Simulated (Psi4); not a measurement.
# AlPH6 (Al(PH3)H3): PBE0/aug-cc-pVDZ, part 2 of 2

Psi4 1.11. The steps go on from the part before.

## 3. The triplet at the same level

Input file calc.inp:

```
memory 1600 MB

molecule m {
  0 3
  Al
  P 1 2.510598
  H 2 1.38233 1 122.07058
  H 2 1.382382 3 94.50249 1 131.35857
  H 2 1.382416 3 94.50179 4 94.88161
  H 1 1.569301 2 95.56714 3 55.60092
  H 1 1.566793 6 119.08043 2 99.81863
  H 1 1.568786 7 119.13226 6 -160.49825
  symmetry c1
}

set {
  basis                aug-cc-pVDZ
  reference            uks
  puream               true
  e_convergence        1e-09
  d_convergence        1e-08
  scf_type             pk
  dft_radial_points    99
  dft_spherical_points 590
  maxiter              200
}

result, w = energy("pbe0", return_wfn=True)
oeprop(w, "MAYER_INDICES", "DIPOLE", "QUADRUPOLE")
```

On the command line:

```console
psi4 -i calc.inp -o calc.out -n 1
```

calc.out:

```text
Psi4 1.11 release

   => Loading Basis Set <=

    Name: AUG-CC-PVDZ
    Role: ORBITAL
    Keyword: BASIS

         ---------------------------------------------------------
                                   SCF
                              UKS Reference
                        1 Threads,   1525 MiB Core
         ---------------------------------------------------------

  ==> Geometry <==

    Molecular point group: c1
    Full point group: C1

    Geometry (in Angstrom), charge = 0, multiplicity = 3:

       Center              X                  Y                   Z               Mass
    ------------   -----------------  -----------------  -----------------  -----------------
         AL           0.000723741627    -0.000056074337    -1.360873921477    26.981538530000
         P            0.000723741627    -0.000056074337     1.149724078523    30.973761998420
         H            0.000723741627    -1.171435148575     1.883690898848     1.007825032230
         H           -1.033674950358     0.575407709140     1.863755432071     1.007825032230
         H            0.996087066524     0.597995332819     1.899830979509     1.007825032230
         H           -1.288034312016    -0.882456735300    -1.513115115977     1.007825032230
         H            1.407046942953    -0.672339567216    -1.519399198532     1.007825032230
         H           -0.123767482286     1.556052981814    -1.516167367347     1.007825032230

  Running in c1 symmetry.

  Rotational constants: A =      1.46368  B =      0.14744  C =      0.14744 [cm^-1]
  Rotational constants: A =  43880.09871  B =   4420.19534  C =   4420.02820 [MHz]
  Nuclear repulsion =   87.776770705432668

  Charge       = 0
  Multiplicity = 3
  Electrons    = 34
  Nalpha       = 18
  Nbeta        = 16

  ==> Algorithm <==

  SCF Algorithm Type is PK.
  DIIS enabled.
  MOM disabled.
  Fractional occupation disabled.
  Guess Type is SAD.
  Energy threshold   = 1.00e-09
  Density threshold  = 1.00e-08
  Integral threshold = 1.00e-12

  ==> Primary Basis <==

  Basis Set: AUG-CC-PVDZ
    Blend: AUG-CC-PVDZ
    Number of shells: 52
    Number of basis functions: 108
    Number of Cartesian functions: 112
    Spherical Harmonics?: true
    Max angular momentum: 2

  ==> DFT Potential <==

   => LibXC <=

    Version 7.1.2

   => Composite Functional: PBE0 <=

    PBE0 Hyb-GGA Exchange-Correlation Functional

    Deriv               =              1
    GGA                 =           TRUE
    Meta                =          FALSE

    Exchange Hybrid     =           TRUE
    MP2 Hybrid          =          FALSE

   => Exchange Functionals <=

    0.7500   Perdew, Burke & Ernzerhof

   => Exact (HF) Exchange <=

    0.2500               HF

   => Correlation Functionals <=

    1.0000   Perdew, Burke & Ernzerhof

   => LibXC Density Thresholds  <==

    XC_HYB_GGA_XC_PBEH:  1.00E-15

   => Molecular Quadrature <=

    Radial Scheme          =       TREUTLER
    Pruning Scheme         =           NONE
    Nuclear Scheme         =       TREUTLER

    Blocking Scheme        =         OCTREE
    BS radius alpha        =              1
    Pruning alpha          =              1
    Radial Points          =             99
    Spherical Points       =            590
    Total Points           =         450391
    Total Blocks           =           3223
    Max Points             =            256
    Max Functions          =            108
    Weights Tolerance      =       1.00E-15

  ==> Integral Setup <==

  Using in-core PK algorithm.
   Calculation information:
      Number of atoms:                   8
      Number of AO shells:              52
      Number of primitives:            148
      Number of atomic orbitals:       112
      Number of basis functions:       108

      Integral cutoff                 1.00e-12
      Number of threads:                 1

  Performing in-core PK
  Using 34650882 doubles for integral storage.
  We computed 948753 shell quartets total.
  Whereas there are 950131 unique shell quartets.

  ==> DiskJK: Disk-Based J/K Matrices <==

    J tasked:                  Yes
    K tasked:                  Yes
    wK tasked:                  No
    Memory [MiB]:             1037
    Schwarz Cutoff:          1E-12

  Cached 7.7% of DFT collocation blocks in 0.101 [GiB].

  Minimum eigenvalue in the overlap matrix is 2.2066289416E-04.
  Reciprocal condition number of the overlap matrix is 2.3145879601E-05.
    Using symmetric orthogonalization.

  ==> Pre-Iterations <==

  SCF Guess: Superposition of Atomic Densities via on-the-fly atomic UHF (no occupation information).

   -------------------------
    Irrep   Nso     Nmo
   -------------------------
     A        108     108
   -------------------------
    Total     108     108
   -------------------------

  ==> Iterations <==

                        Total Energy        Delta E     RMS |[F,P]|

   @UKS iter SAD:  -586.65107836272750   -5.86651e+02   0.00000e+00
   @UKS iter   1:  -586.78540390774231   -1.34326e-01   2.68384e-03 ADIIS/DIIS
   @UKS iter   2:  -586.71521755816741    7.01863e-02   3.33088e-03 ADIIS/DIIS
   @UKS iter   3:  -586.84512407979457   -1.29907e-01   1.18533e-03 ADIIS/DIIS
   @UKS iter   4:  -586.86456231812735   -1.94382e-02   3.45207e-04 ADIIS/DIIS
   @UKS iter   5:  -586.86553126573244   -9.68948e-04   2.32431e-04 ADIIS/DIIS
   @UKS iter   6:  -586.86644611138149   -9.14846e-04   1.22988e-04 ADIIS/DIIS
   @UKS iter   7:  -586.86668104272599   -2.34931e-04   5.31758e-05 DIIS
   @UKS iter   8:  -586.86677147735008   -9.04346e-05   4.12746e-05 DIIS
   @UKS iter   9:  -586.86683300530854   -6.15280e-05   3.25879e-05 DIIS
   @UKS iter  10:  -586.86689931887292   -6.63136e-05   2.39809e-05 DIIS
   @UKS iter  11:  -586.86695064717799   -5.13283e-05   1.53851e-05 DIIS
   @UKS iter  12:  -586.86696945758979   -1.88104e-05   1.21282e-05 DIIS
   @UKS iter  13:  -586.86698023580959   -1.07782e-05   8.54546e-06 DIIS
   @UKS iter  14:  -586.86698605048127   -5.81467e-06   6.35955e-06 DIIS
   @UKS iter  15:  -586.86698883953761   -2.78906e-06   4.33022e-06 DIIS
   @UKS iter  16:  -586.86699035176753   -1.51223e-06   2.50391e-06 DIIS
   @UKS iter  17:  -586.86699093770699   -5.85939e-07   2.92463e-06 DIIS
   @UKS iter  18:  -586.86699130226896   -3.64562e-07   1.03174e-06 DIIS
   @UKS iter  19:  -586.86699146626552   -1.63997e-07   4.15725e-07 DIIS
   @UKS iter  20:  -586.86699149477306   -2.85075e-08   2.58392e-07 DIIS
   @UKS iter  21:  -586.86699149916819   -4.39513e-09   9.72495e-08 DIIS
   @UKS iter  22:  -586.86699149993092   -7.62725e-10   6.82885e-08 DIIS
   @UKS iter  23:  -586.86699150042887   -4.97948e-10   2.01026e-08 DIIS
   @UKS iter  24:  -586.86699150050117   -7.23048e-11   1.36797e-08 DIIS
   @UKS iter  25:  -586.86699150051277   -1.15961e-11   9.99921e-09 DIIS
  Energy and wave function converged.

  ==> Post-Iterations <==

   Electrons on quadrature grid:
      Nalpha   =   17.9999474644 ; deviation = -5.254e-05
      Nbeta    =   15.9999979111 ; deviation = -2.089e-06
      Ntotal   =   33.9999453756 ; deviation = -5.462e-05

   @Spin Contamination Metric:   8.757416546E-03
   @S^2 Expected:                2.000000000E+00
   @S^2 Observed:                2.008757417E+00
   @S   Expected:                1.000000000E+00
   @S   Observed:                1.000000000E+00

    Orbital Energies [Eh]
    ---------------------

    Alpha Occupied:

       1A    -77.271397     2A    -56.184703     3A     -6.662113
       4A     -4.796997     5A     -4.796862     6A     -4.794205
       7A     -4.200175     8A     -2.733969     9A     -2.729990
      10A     -2.726510    11A     -0.726225    12A     -0.520172
      13A     -0.449366    14A     -0.448315    15A     -0.409752
      16A     -0.356754    17A     -0.348351    18A     -0.088817

    Alpha Virtual:

      19A     -0.025559    20A     -0.020453    21A     -0.015748
      22A     -0.004368    23A      0.000083    24A      0.001134
      25A      0.021643    26A      0.022195    27A      0.024401
      28A      0.031988    29A      0.034706    30A      0.058552
      31A      0.065692    32A      0.069041    33A      0.070523
      34A      0.088207    35A      0.089227    36A      0.090095
      37A      0.103261    38A      0.107395    39A      0.137922
      40A      0.175223    41A      0.192688    42A      0.197658
      43A      0.200302    44A      0.204594    45A      0.205850
      46A      0.226897    47A      0.236917    48A      0.243007
      49A      0.246390    50A      0.249831    51A      0.253788
      52A      0.277103    53A      0.306865    54A      0.315087
      55A      0.347749    56A      0.349512    57A      0.352641
      58A      0.367481    59A      0.398249    60A      0.401711
      61A      0.409182    62A      0.419944    63A      0.425596
      64A      0.443618    65A      0.471489    66A      0.529812
      67A      0.532034    68A      0.547765    69A      0.557231
      70A      0.579031    71A      0.587993    72A      0.588174
      73A      0.658974    74A      0.685990    75A      0.705633
      76A      0.718951    77A      0.721994    78A      0.749631
      79A      0.791390    80A      0.794282    81A      0.803148
      82A      0.866019    83A      0.868330    84A      0.907863
      85A      0.961010    86A      1.000665    87A      1.028081
      88A      1.051418    89A      1.056385    90A      1.320447
      91A      1.487281    92A      1.527287    93A      1.584984
      94A      1.586143    95A      1.619584    96A      1.655211
      97A      1.688410    98A      1.698914    99A      1.713179
     100A      1.736481   101A      1.761898   102A      1.764376
     103A      1.872340   104A      1.944419   105A      1.987175
     106A      2.080232   107A      2.127479   108A      2.129066

    Beta Occupied:

       1A    -77.270633     2A    -56.182867     3A     -6.660825
       4A     -4.796207     5A     -4.795930     6A     -4.793573
       7A     -4.197831     8A     -2.728515     9A     -2.725827
      10A     -2.725087    11A     -0.722338    12A     -0.461819
      13A     -0.445803    14A     -0.443762    15A     -0.339480
      16A     -0.314937

    Beta Virtual:

      17A     -0.258784    18A     -0.021874    19A     -0.009782
      20A     -0.008335    21A      0.005463    22A      0.013733
      23A      0.015969    24A      0.026982    25A      0.033709
      26A      0.038666    27A      0.046955    28A      0.048067
      29A      0.048534    30A      0.070083    31A      0.080457
      32A      0.080502    33A      0.087727    34A      0.101339
      35A      0.102717    36A      0.107519    37A      0.121182
      38A      0.121755    39A      0.161019    40A      0.199173
      41A      0.205186    42A      0.211781    43A      0.212766
      44A      0.217468    45A      0.224641    46A      0.244748
      47A      0.256859    48A      0.262294    49A      0.262491
      50A      0.263876    51A      0.265491    52A      0.294736
      53A      0.325799    54A      0.326663    55A      0.356723
      56A      0.361407    57A      0.361606    58A      0.389122
      59A      0.414581    60A      0.415651    61A      0.418509
      62A      0.436546    63A      0.437671    64A      0.458950
      65A      0.492305    66A      0.541346    67A      0.544478
      68A      0.567868    69A      0.569713    70A      0.593756
      71A      0.600050    72A      0.603920    73A      0.681763
      74A      0.708227    75A      0.715275    76A      0.723639
      77A      0.725972    78A      0.755420    79A      0.797570
      80A      0.798546    81A      0.813770    82A      0.873406
      83A      0.875101    84A      0.932185    85A      1.009233
      86A      1.020235    87A      1.047883    88A      1.061954
      89A      1.065500    90A      1.325473    91A      1.494282
      92A      1.580508    93A      1.587634    94A      1.590772
      95A      1.698304    96A      1.702396    97A      1.713858
      98A      1.727027    99A      1.738099   100A      1.767870
     101A      1.768394   102A      1.779932   103A      1.882547
     104A      1.992555   105A      2.009299   106A      2.083770
     107A      2.132722   108A      2.134402

    Final Occupation by Irrep:
              A
    DOCC [    16 ]
    SOCC [     2 ]
    NA   [    18 ]
    NB   [    16 ]

  @UKS Final Energy:  -586.86699150051277

   => Energetics <=

    Nuclear Repulsion Energy =             87.7767707054326678
    One-Electron Energy =                -986.0121962715850259
    Two-Electron Energy =                 344.4368580750747810
    DFT Exchange-Correlation Energy =     -33.0684240094351480
    Empirical Dispersion Energy =           0.0000000000000000
    VV10 Nonlocal Energy =                  0.0000000000000000
    Total Energy =                       -586.8669915005127677

  UHF NO Occupations:
  HONO-2 :   16  A 1.9970465
  HONO-1 :   17  A 1.0000000
  HONO-0 :   18  A 1.0000000
  LUNO+0 :   19  A 0.0029535
  LUNO+1 :   20  A 0.0011189
  LUNO+2 :   21  A 0.0002608
  LUNO+3 :   22  A 0.0000352

Computation Completed

Properties will be evaluated at   0.000000,   0.000000,   0.000000 [a0]

Properties computed using the SCF density matrix

 Multipole Moments:

 ------------------------------------------------------------------------------------
     Multipole            Electronic (a.u.)      Nuclear  (a.u.)        Total (a.u.)
 ------------------------------------------------------------------------------------

 L = 1.  Multiply by 2.5417464519 to convert [e a0] to [Debye]
 Dipole X            :         -0.2200789           -0.0403536           -0.2604325
 Dipole Y            :         -0.1808685            0.0031265           -0.1777420
 Dipole Z            :         -0.1079972            1.2341722            1.1261751
 Magnitude           :                                                    1.1694818

 ------------------------------------------------------------------------------------

	total time  =        142 seconds =       2.37 minutes

Properties will be evaluated at   0.000000,   0.000000,   0.000000 [a0]
OEProp: No title given, name of density matrix used for the following properties is 'SCF alpha density'

 Multipole Moments:

 ------------------------------------------------------------------------------------
     Multipole            Electronic (a.u.)      Nuclear  (a.u.)        Total (a.u.)
 ------------------------------------------------------------------------------------

 L = 1.  Multiply by 2.5417464519 to convert [e a0] to [Debye]
 Dipole X            :         -0.2200789           -0.0403536           -0.2604325
 Dipole Y            :         -0.1808685            0.0031265           -0.1777420
 Dipole Z            :         -0.1079972            1.2341722            1.1261751
 Magnitude           :                                                    1.1694818

 L = 2.  Multiply by 1.3450342976 to convert [e a0^2] to [Debye ang]
 Quadrupole XX       :        -44.8488503           20.4079942          -24.4408562
 Quadrupole XY       :          1.0100339           -0.0069479            1.0030860
 Quadrupole XZ       :          0.5568579           -0.1226623            0.4341956
 Quadrupole YY       :        -45.4913521           20.4015795          -25.0897726
 Quadrupole YZ       :          0.3367216           -0.0018333            0.3348883
 Quadrupole ZZ       :       -253.0461534          219.3768756          -33.6692778
 Traceless XX        :         69.6132683          -66.3208222            3.2924460
 Traceless YY        :         68.9707665          -66.3272370            2.6435296
 Traceless ZZ        :       -138.5840348          132.6480592           -5.9359756

 ------------------------------------------------------------------------------------

  Mayer Bond Indices:

  Total Bond Index:
  Irrep: 1 Size: 8 x 8

                 1                   2                   3                   4                   5

    1     0.00000000000000     0.32585258888929     0.06981376774478     0.05761265899454     0.20025510438640
    2     0.32585258888929     0.00000000000000     0.82036757757455     0.83474388174988     0.72907870997812
    3     0.06981376774478     0.82036757757455     0.00000000000000     0.07180138961979     0.08829563250559
    4     0.05761265899454     0.83474388174988     0.07180138961979     0.00000000000000     0.08278483591531
    5     0.20025510438640     0.72907870997812     0.08829563250559     0.08278483591531     0.00000000000000
    6     0.63463653004658    -0.01287965942004     0.01477684680399     0.01175667770336     0.02338035540810
    7     0.83022881185980    -0.02545442879377     0.00953685056774     0.00982543758063     0.02063466807560
    8     0.82933977100590    -0.02339310315722     0.01040303641604     0.00918369383463     0.01939178947943

                 6                   7                   8

    1     0.63463653004658     0.83022881185980     0.82933977100590
    2    -0.01287965942004    -0.02545442879377    -0.02339310315722
    3     0.01477684680399     0.00953685056774     0.01040303641604
    4     0.01175667770336     0.00982543758063     0.00918369383463
    5     0.02338035540810     0.02063466807560     0.01939178947943
    6     0.00000000000000     0.07769809974480     0.07959576293415
    7     0.07769809974480     0.00000000000000     0.08580633559896
    8     0.07959576293415     0.08580633559896     0.00000000000000

  Alpha Contribution:
  Irrep: 1 Size: 8 x 8

                 1                   2                   3                   4                   5

    1     0.00000000000000     0.10030320436743     0.06416777243731     0.05279152661706     0.19405248337212
    2     0.10030320436743     0.00000000000000     0.40842181851587     0.41657957473696     0.33543386195446
    3     0.06416777243731     0.40842181851587     0.00000000000000     0.04268283395363     0.06362962137703
    4     0.05279152661706     0.41657957473696     0.04268283395363     0.00000000000000     0.05765357170529
    5     0.19405248337212     0.33543386195446     0.06362962137703     0.05765357170529     0.00000000000000
    6     0.48084496095973    -0.00870541313642     0.01194485042239     0.00922822738258     0.02242491111726
    7     0.44798516980149    -0.01955991361946     0.00670821515649     0.00881921348188     0.01879154677845
    8     0.45108864241596    -0.01747849093101     0.00950511525713     0.00610323026616     0.01755485138811

                 6                   7                   8

    1     0.48084496095973     0.44798516980149     0.45108864241596
    2    -0.00870541313642    -0.01955991361946    -0.01747849093101
    3     0.01194485042239     0.00670821515649     0.00950511525713
    4     0.00922822738258     0.00881921348188     0.00610323026616
    5     0.02242491111726     0.01879154677845     0.01755485138811
    6     0.00000000000000     0.03576406215524     0.03602946933169
    7     0.03576406215524     0.00000000000000     0.03643199738033
    8     0.03602946933169     0.03643199738033     0.00000000000000

  Beta Contribution:
  Irrep: 1 Size: 8 x 8

                 1                   2                   3                   4                   5

    1     0.00000000000000     0.22554938452186     0.00564599530748     0.00482113237748     0.00620262101428
    2     0.22554938452186     0.00000000000000     0.41194575905868     0.41816430701291     0.39364484802366
    3     0.00564599530748     0.41194575905868     0.00000000000000     0.02911855566616     0.02466601112856
    4     0.00482113237748     0.41816430701291     0.02911855566616     0.00000000000000     0.02513126421002
    5     0.00620262101428     0.39364484802366     0.02466601112856     0.02513126421002     0.00000000000000
    6     0.15379156908685    -0.00417424628363     0.00283199638160     0.00252845032078     0.00095544429085
    7     0.38224364205831    -0.00589451517431     0.00282863541125     0.00100622409875     0.00184312129715
    8     0.37825112858994    -0.00591461222620     0.00089792115891     0.00308046356847     0.00183693809132

                 6                   7                   8

    1     0.15379156908685     0.38224364205831     0.37825112858994
    2    -0.00417424628363    -0.00589451517431    -0.00591461222620
    3     0.00283199638160     0.00282863541125     0.00089792115891
    4     0.00252845032078     0.00100622409875     0.00308046356847
    5     0.00095544429085     0.00184312129715     0.00183693809132
    6     0.00000000000000     0.04193403758956     0.04356629360245
    7     0.04193403758956     0.00000000000000     0.04937433821863
    8     0.04356629360245     0.04937433821863     0.00000000000000

  Atomic Valences:

 #  #
 Irrep: 1
      1:    2.947739232927303
      2:    2.648315566820809
      3:    1.084995101232487
      4:    1.077708575398143
      5:    1.163821095748568
      6:    0.828964613220932
      7:    1.008275774633767
      8:    1.010327286111897

    Psi4 run time: 0:02:22.84
```

Run time: 2.4 min. Hardware: 1 thread of AMD EPYC 7R43 (Zen 3), shared host; peak memory 0.68 GiB.

## 4. Results

What follows sums up all 2 parts.

Level: PBE0/aug-cc-pVDZ.

| quantity | value |
| --- | --- |
| singlet: total energy | -587.09453 Eh |
| singlet: dipole moment | 3.83 D |
| singlet: HOMO energy | -7.90 eV |
| singlet: LUMO energy | -0.61 eV |
| singlet: HOMO–LUMO gap | 7.29 eV |
| triplet: total energy | -586.86699 Eh |
| triplet: dipole moment | 2.97 D |
| triplet: HOMO energy (highest over α and β) | -2.42 eV |
| triplet: ⟨S²⟩ | 2.009 |
| vertical energy of the triplet above the singlet | 6.192 eV |

In words: At this shape the triplet lies 6.19 eV (143 kcal/mol) above the singlet.
